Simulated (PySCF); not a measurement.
**HBS (hydrogen boron sulfide) at BCCD(T)/STO-3G**

What is the energy change on altering one bond length of HBS (hydrogen boron sulfide) at BCCD(T)/STO-3G? 

The calculation is run with PySCF 2.14.0.

9 further runs of the same task are left out: 9 set aside as unsound or not needed.

### 1 The system as given

HBS has 3 atoms, charge 0, and is taken as a singlet. SMILES: `B=S`. Geometry: relaxed at GFN2-xTB.

Bond lengths: B1–S2 1.592 Å, B1–H3 1.144 Å. Angles: S2–B1–H3 179.9°.

### 2 A single-point energy at BCCD(T)/STO-3G

calc.py

```python
from pyscf import gto, cc
from pyscf.cc.bccd import bccd_kernel_

mol = gto.M(
    atom='''
B     -0.041030    -0.016100     0.142540
S      0.395320     0.146510    -1.379660
H     -0.354300    -0.130410     1.237110
''',
    max_memory=1860,
    verbose=3,
    basis='sto-3g',
)

calc0 = mol.RHF()
calc0.conv_tol = 1e-10
calc0.kernel()
if not calc0.converged:
    calc0 = calc0.newton().run(calc0.mo_coeff, calc0.mo_occ)

mycc = cc.CCSD(calc0, frozen=6).run()
mycc = bccd_kernel_(mycc, diis=True)
e_t = mycc.ccsd_t()
e_final = mycc.e_tot + e_t
print('E(%s) = %.9f' % ('BCCD(T)', e_final))
```

On the command line:

```
OMP_NUM_THREADS=1 python calc.py
```

The log of the run:

```text
converged SCF energy = -418.121282919439
E(CCSD) = -418.2322414968531  E_corr = -0.1109585774139532
BCCD loop starts.

******** <class 'pyscf.cc.ccsd.CCSD'> ********
CC2 = 0
CCSD nocc = 5, nmo = 9
frozen orbitals 6
max_cycle = 50
direct = 0
conv_tol = 1e-07
conv_tol_normt = 1e-05
diis_space = 6
diis_start_cycle = 0
diis_start_energy_diff = 1e+09
Init E_corr(CCSD) = -0.104021461684847
cycle = 1  E_corr(CCSD) = -0.131241078087026  dE = -0.0272196164  norm(t1,t2) = 0.123861
cycle = 2  E_corr(CCSD) = -0.120763038464331  dE = 0.0104780396  norm(t1,t2) = 0.0258331
cycle = 3  E_corr(CCSD) = -0.123125915175837  dE = -0.00236287671  norm(t1,t2) = 0.0135519
cycle = 4  E_corr(CCSD) = -0.123039971812082  dE = 8.59433638e-05  norm(t1,t2) = 0.00424078
cycle = 5  E_corr(CCSD) = -0.122936534378039  dE = 0.000103437434  norm(t1,t2) = 0.000737004
cycle = 6  E_corr(CCSD) = -0.12289602742899  dE = 4.0506949e-05  norm(t1,t2) = 0.000237333
cycle = 7  E_corr(CCSD) = -0.122887473082182  dE = 8.55434681e-06  norm(t1,t2) = 6.43854e-05
cycle = 8  E_corr(CCSD) = -0.122885133125641  dE = 2.33995654e-06  norm(t1,t2) = 1.53452e-05
cycle = 9  E_corr(CCSD) = -0.122884495162523  dE = 6.37963118e-07  norm(t1,t2) = 3.43065e-06
cycle = 10  E_corr(CCSD) = -0.122884478614483  dE = 1.65480398e-08  norm(t1,t2) = 4.69807e-07
CCSD converged
E(CCSD) = -418.2294915987267  E_corr = -0.1228844786144833
BCC iter:    0  E:    -418.229491598727  dE:    2.750e-03  |t1|:    3.109e-02

******** <class 'pyscf.cc.ccsd.CCSD'> ********
CC2 = 0
CCSD nocc = 5, nmo = 9
frozen orbitals 6
max_cycle = 50
direct = 0
conv_tol = 1e-07
conv_tol_normt = 1e-05
diis_space = 6
diis_start_cycle = 0
diis_start_energy_diff = 1e+09
Init E_corr(CCSD) = -0.11908117924216
cycle = 1  E_corr(CCSD) = -0.114624545359291  dE = 0.00445663388  norm(t1,t2) = 0.0344961
cycle = 2  E_corr(CCSD) = -0.117308967732704  dE = -0.00268442237  norm(t1,t2) = 0.00667408
cycle = 3  E_corr(CCSD) = -0.116736136996138  dE = 0.000572830737  norm(t1,t2) = 0.00314743
cycle = 4  E_corr(CCSD) = -0.116757814727043  dE = -2.16777309e-05  norm(t1,t2) = 0.000653468
cycle = 5  E_corr(CCSD) = -0.116785326322023  dE = -2.7511595e-05  norm(t1,t2) = 0.000161883
cycle = 6  E_corr(CCSD) = -0.11679205229813  dE = -6.72597611e-06  norm(t1,t2) = 4.35438e-05
cycle = 7  E_corr(CCSD) = -0.116793551284492  dE = -1.49898636e-06  norm(t1,t2) = 1.1976e-05
cycle = 8  E_corr(CCSD) = -0.116793887017747  dE = -3.35733254e-07  norm(t1,t2) = 2.51316e-06
cycle = 9  E_corr(CCSD) = -0.116794007431694  dE = -1.20413947e-07  norm(t1,t2) = 6.94892e-07
cycle = 10  E_corr(CCSD) = -0.11679401554314  dE = -8.11144678e-09  norm(t1,t2) = 8.89877e-08
CCSD converged
E(CCSD) = -418.2302780605689  E_corr = -0.1167940155431403
BCC iter:    1  E:    -418.230278060569  dE:   -7.865e-04  |t1|:    1.781e-03

******** <class 'pyscf.cc.ccsd.CCSD'> ********
CC2 = 0
CCSD nocc = 5, nmo = 9
frozen orbitals 6
max_cycle = 50
direct = 0
conv_tol = 1e-07
conv_tol_normt = 1e-05
diis_space = 6
diis_start_cycle = 0
diis_start_energy_diff = 1e+09
Init E_corr(CCSD) = -0.116895976696522
cycle = 1  E_corr(CCSD) = -0.117168214568178  dE = -0.000272237872  norm(t1,t2) = 0.00188135
cycle = 2  E_corr(CCSD) = -0.117020863306238  dE = 0.000147351262  norm(t1,t2) = 0.000370569
cycle = 3  E_corr(CCSD) = -0.117052821581728  dE = -3.19582755e-05  norm(t1,t2) = 0.00017332
cycle = 4  E_corr(CCSD) = -0.117051544072182  dE = 1.27750955e-06  norm(t1,t2) = 3.74836e-05
cycle = 5  E_corr(CCSD) = -0.117050139407066  dE = 1.40466512e-06  norm(t1,t2) = 8.75029e-06
cycle = 6  E_corr(CCSD) = -0.117049770034996  dE = 3.6937207e-07  norm(t1,t2) = 2.4476e-06
cycle = 7  E_corr(CCSD) = -0.117049644805213  dE = 1.25229782e-07  norm(t1,t2) = 7.98797e-07
cycle = 8  E_corr(CCSD) = -0.117049626758606  dE = 1.80466077e-08  norm(t1,t2) = 1.30627e-07
CCSD converged
E(CCSD) = -418.2302341282969  E_corr = -0.1170496267586056
BCC iter:    2  E:    -418.230234128297  dE:    4.393e-05  |t1|:    1.549e-05

******** <class 'pyscf.cc.ccsd.CCSD'> ********
CC2 = 0
CCSD nocc = 5, nmo = 9
frozen orbitals 6
max_cycle = 50
direct = 0
conv_tol = 1e-07
conv_tol_normt = 1e-05
diis_space = 6
diis_start_cycle = 0
diis_start_energy_diff = 1e+09
Init E_corr(CCSD) = -0.117049504635382
cycle = 1  E_corr(CCSD) = -0.117049112693682  dE = 3.919417e-07  norm(t1,t2) = 1.26444e-05
cycle = 2  E_corr(CCSD) = -0.117049390175525  dE = -2.77481843e-07  norm(t1,t2) = 2.8138e-06
cycle = 3  E_corr(CCSD) = -0.117049282295252  dE = 1.07880273e-07  norm(t1,t2) = 7.41901e-07
cycle = 4  E_corr(CCSD) = -0.117049323923437  dE = -4.16281844e-08  norm(t1,t2) = 2.33045e-07
CCSD converged
E(CCSD) = -418.2302342501641  E_corr = -0.1170493239234367
BCC iter:    3  E:    -418.230234250164  dE:   -1.219e-07  |t1|:    2.307e-07
CCSD(T) correction = -0.00797937218559357
E(BCCD(T)) = -418.238213622
```

Wall time 0.84 s (1 thread of Arm Neoverse V2, shared host); peak memory 0.12 GiB.

### 3 The distorted shape at the same level

start.xyz

```xyz
3

B      0.115615     0.041059    -0.404781
S      0.551965     0.203669    -1.926981
H     -0.354300    -0.130410     1.237110
```

input.py

```python
from pyscf import gto, cc
from pyscf.cc.bccd import bccd_kernel_

mol = gto.Mole()
mol.atom = 'start.xyz'
mol.basis = 'sto-3g'
mol.verbose = 3
mol.max_memory = 1860
mol.build()

mf = mol.RHF()
mf.conv_tol = 1e-10
mf.kernel()
if not mf.converged:
    mf = mf.newton().run(mf.mo_coeff, mf.mo_occ)

mycc = cc.CCSD(mf, frozen=6).run()
mycc = bccd_kernel_(mycc, diis=True)
e_t = mycc.ccsd_t()
e_final = mycc.e_tot + e_t
print('E(%s) = %.9f' % ('BCCD(T)', e_final))
```

On the command line:

```
OMP_NUM_THREADS=1 python input.py
```

The log of the run:

```text
converged SCF energy = -418.008289196951
E(CCSD) = -418.147621100086  E_corr = -0.1393319031350066
BCCD loop starts.

******** <class 'pyscf.cc.ccsd.CCSD'> ********
CC2 = 0
CCSD nocc = 5, nmo = 9
frozen orbitals 6
max_cycle = 50
direct = 0
conv_tol = 1e-07
conv_tol_normt = 1e-05
diis_space = 6
diis_start_cycle = 0
diis_start_energy_diff = 1e+09
Init E_corr(CCSD) = -0.132134204408608
cycle = 1  E_corr(CCSD) = -0.160543229306245  dE = -0.0284090249  norm(t1,t2) = 0.126512
cycle = 2  E_corr(CCSD) = -0.149445816227583  dE = 0.0110974131  norm(t1,t2) = 0.0276114
cycle = 3  E_corr(CCSD) = -0.1521580472303  dE = -0.002712231  norm(t1,t2) = 0.0147262
cycle = 4  E_corr(CCSD) = -0.15211827999317  dE = 3.97672371e-05  norm(t1,t2) = 0.00457795
cycle = 5  E_corr(CCSD) = -0.152027821814085  dE = 9.04581791e-05  norm(t1,t2) = 0.000919505
cycle = 6  E_corr(CCSD) = -0.151938676065548  dE = 8.91457485e-05  norm(t1,t2) = 0.000526677
cycle = 7  E_corr(CCSD) = -0.15191076215699  dE = 2.79139086e-05  norm(t1,t2) = 0.000126167
cycle = 8  E_corr(CCSD) = -0.151904105956886  dE = 6.6562001e-06  norm(t1,t2) = 3.84895e-05
cycle = 9  E_corr(CCSD) = -0.151903000890299  dE = 1.10506659e-06  norm(t1,t2) = 1.10922e-05
cycle = 10  E_corr(CCSD) = -0.15190289361158  dE = 1.07278719e-07  norm(t1,t2) = 4.10089e-06
cycle = 11  E_corr(CCSD) = -0.151902834690618  dE = 5.89209616e-08  norm(t1,t2) = 1.20104e-06
CCSD converged
E(CCSD) = -418.1447327482551  E_corr = -0.1519028346906183
BCC iter:    0  E:    -418.144732748255  dE:    2.888e-03  |t1|:    3.149e-02

******** <class 'pyscf.cc.ccsd.CCSD'> ********
CC2 = 0
CCSD nocc = 5, nmo = 9
frozen orbitals 6
max_cycle = 50
direct = 0
conv_tol = 1e-07
conv_tol_normt = 1e-05
diis_space = 6
diis_start_cycle = 0
diis_start_energy_diff = 1e+09
Init E_corr(CCSD) = -0.147916243446312
cycle = 1  E_corr(CCSD) = -0.143302338097001  dE = 0.00461390535  norm(t1,t2) = 0.0355555
cycle = 2  E_corr(CCSD) = -0.146166974519529  dE = -0.00286463642  norm(t1,t2) = 0.00716628
cycle = 3  E_corr(CCSD) = -0.145509323529696  dE = 0.00065765099  norm(t1,t2) = 0.00351972
cycle = 4  E_corr(CCSD) = -0.145521130194858  dE = -1.18066652e-05  norm(t1,t2) = 0.000719665
cycle = 5  E_corr(CCSD) = -0.145543882823201  dE = -2.27526283e-05  norm(t1,t2) = 0.000184025
cycle = 6  E_corr(CCSD) = -0.145560283484895  dE = -1.64006617e-05  norm(t1,t2) = 9.17397e-05
cycle = 7  E_corr(CCSD) = -0.145565130538115  dE = -4.84705322e-06  norm(t1,t2) = 2.60195e-05
cycle = 8  E_corr(CCSD) = -0.145566404742804  dE = -1.27420469e-06  norm(t1,t2) = 7.39896e-06
cycle = 9  E_corr(CCSD) = -0.145566744245853  dE = -3.39503048e-07  norm(t1,t2) = 2.44611e-06
cycle = 10  E_corr(CCSD) = -0.145566741194733  dE = 3.0511198e-09  norm(t1,t2) = 7.34056e-07
CCSD converged
E(CCSD) = -418.1455859938953  E_corr = -0.1455667411947327
BCC iter:    1  E:    -418.145585993895  dE:   -8.532e-04  |t1|:    2.195e-03

******** <class 'pyscf.cc.ccsd.CCSD'> ********
CC2 = 0
CCSD nocc = 5, nmo = 9
frozen orbitals 6
max_cycle = 50
direct = 0
conv_tol = 1e-07
conv_tol_normt = 1e-05
diis_space = 6
diis_start_cycle = 0
diis_start_energy_diff = 1e+09
Init E_corr(CCSD) = -0.145692863780667
cycle = 1  E_corr(CCSD) = -0.146034026418596  dE = -0.000341162638  norm(t1,t2) = 0.00236914
cycle = 2  E_corr(CCSD) = -0.145847367022308  dE = 0.000186659396  norm(t1,t2) = 0.000472885
cycle = 3  E_corr(CCSD) = -0.145890945799926  dE = -4.35787776e-05  norm(t1,t2) = 0.000224037
cycle = 4  E_corr(CCSD) = -0.145889655712768  dE = 1.29008716e-06  norm(t1,t2) = 4.75483e-05
cycle = 5  E_corr(CCSD) = -0.145888178200937  dE = 1.47751183e-06  norm(t1,t2) = 1.26145e-05
cycle = 6  E_corr(CCSD) = -0.145887105533053  dE = 1.07266788e-06  norm(t1,t2) = 6.16648e-06
cycle = 7  E_corr(CCSD) = -0.145886685619131  dE = 4.19913922e-07  norm(t1,t2) = 1.94769e-06
cycle = 8  E_corr(CCSD) = -0.145886613289266  dE = 7.23298652e-08  norm(t1,t2) = 4.35271e-07
CCSD converged
E(CCSD) = -418.1455297855463  E_corr = -0.1458866132892657
BCC iter:    2  E:    -418.145529785546  dE:    5.621e-05  |t1|:    1.088e-04

******** <class 'pyscf.cc.ccsd.CCSD'> ********
CC2 = 0
CCSD nocc = 5, nmo = 9
frozen orbitals 6
max_cycle = 50
direct = 0
conv_tol = 1e-07
conv_tol_normt = 1e-05
diis_space = 6
diis_start_cycle = 0
diis_start_energy_diff = 1e+09
Init E_corr(CCSD) = -0.145886006678391
cycle = 1  E_corr(CCSD) = -0.145883562409558  dE = 2.44426883e-06  norm(t1,t2) = 9.09072e-05
cycle = 2  E_corr(CCSD) = -0.145884990368345  dE = -1.42795879e-06  norm(t1,t2) = 1.75638e-05
cycle = 3  E_corr(CCSD) = -0.145884437637829  dE = 5.52730515e-07  norm(t1,t2) = 4.96405e-06
cycle = 4  E_corr(CCSD) = -0.145884671202437  dE = -2.33564607e-07  norm(t1,t2) = 1.41933e-06
cycle = 5  E_corr(CCSD) = -0.145884682591649  dE = -1.13892126e-08  norm(t1,t2) = 2.7975e-07
CCSD converged
E(CCSD) = -418.1455303846931  E_corr = -0.1458846825916494
BCC iter:    3  E:    -418.145530384693  dE:   -5.991e-07  |t1|:    1.475e-06
CCSD(T) correction = -0.00914817180420105
E(BCCD(T)) = -418.154678556
```

It took 0.92 s on 1 thread of Arm Neoverse V2, shared host; peak memory 0.12 GiB.

### 4 What came out

At BCCD(T)/STO-3G, 6 core orbitals frozen:

```
                                                         quantity          value
                                        first shape: total energy  -418.23821 Eh
         first shape: correlation energy (6 core orbitals frozen)     -116.9 mEh
                                      first shape: (T) correction      -7.98 mEh
                                    distorted shape: total energy  -418.15468 Eh
     distorted shape: correlation energy (6 core orbitals frozen)     -146.4 mEh
                                  distorted shape: (T) correction      -9.15 mEh
energy change with the B1–H3 bond stretched from 1.144 to 1.716 Å       2.273 eV
```

What this shows: With the B1–H3 bond stretched from 1.144 to 1.716 Å the energy rises by 2.27 eV (52 kcal/mol). The first shape isn't relaxed at this level, so the change isn't measured from a minimum. A restricted reference can't describe the breaking bond well at this length. The minimal basis adds a large error of its own. The triples (first shape) make up 6.8 % of the correlation energy. The triples (distorted shape) make up 6.2 % of the correlation energy.
